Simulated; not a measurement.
in.yaml

```yaml
crystal:
  periodic: [false, false, false]
  atoms:
    - {symbol: Ge, position_ang: [0.084376, -0.519575, 0.647162]}
    - {symbol: Ge, position_ang: [-0.080498, -0.447034, -1.803518]}
    - {symbol: H, position_ang: [-0.003878, 0.966609, 1.156356]}
basis:
  gaussian: {orbitals: cc-pVDZ}
magnetization: {spin_polarized: false, initial_magnetization: 3}
hamiltonian: {xc: {name: PBE0}}
correlation: {method: mp4, electrons: valence}
```

```sh
$ dft run in.yaml --threads 1 --pin off --events-out ev --progress --plain --max-ram 2393MiB
```

Q: One thing in this input was set wrong on purpose, beside settings that are merely unusual. What is the gravest fault, and what does the program do?

A: A method name that the input doesn't accept. How the run ends: refused.
```
Error: YAML parse error: error: line 11 column 23: unknown variant `mp4`, expected one of mp2, rpa, ccsd, ccsd_t, bccd, bccd_t, ccsdt, ccsdt_q, ccsdt_q_b, ccsdtq, fci, sc_nevpt2, fic_nevpt4_sd, fic_mrcisd_q, fic_mrcisd_q_relaxed
  --> <input>:11:23
   |
 9 | magnetization: {spin_polarized: false, initial_magnetization: 3}
10 | hamiltonian: {xc: {name: PBE0}}
11 | correlation: {method: mp4, electrons: valence}
   |                       ^ unknown variant `mp4`, expected one of mp2, rpa, ccsd, ccsd_t, bccd, bccd_t, ccsdt, ccsdt_q, ccsdt_q_b, ccsdtq, fci, sc_nevpt2, fic_nevpt4_sd, fic_mrcisd_q, fic_mrcisd_q_relaxed
```

Cost: the CCSD(T)/cc-pVDZ run behind this (3 atoms in its input) lasted 0.03 s of wall time on one thread of Arm Neoverse V2. The host was shared with other jobs. The program was a development build.
